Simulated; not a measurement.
Input file:

```yaml
crystal:
  periodic: [false, false, false]
  atoms:
    - {symbol: Cl, position_ang: [0.000000, 0.000000, -1.447333]}
    - {symbol: H, position_ang: [0.000000, 0.000000, 0.007667]}
    - {symbol: O, position_ang: [0.000000, 0.000000, 1.439667]}
basis:
  gaussian: {orbitals: "6-31G*"}
magnetization: {spin_polarized: false, initial_magnetization: 2}
correlation: {method: sc_nevpt2, electrons: valence, active_space: {window: {electrons: 4, orbitals: 4}, states: [{multiplicity: 3, weights: [1, 1]}], root: 5}}
scf: {lower_state_search: full}
```

```sh
$ dft run in.yaml --threads 1 --pin off --events-out ev --progress --plain --max-ram 2393MiB
```

One thing in this input was set wrong on purpose, beside settings that are merely unusual. What is the gravest fault, and what does the program do?

Root beyond the states. How the run ends: refused.
```
Error: the active space averages no state 5, counted from zero
```

Cost: the calculation behind this (3 atoms in its input) lasted 0.03 s of wall time on one thread of Intel Xeon Platinum 8175M. The host was shared, and the program was a development build.
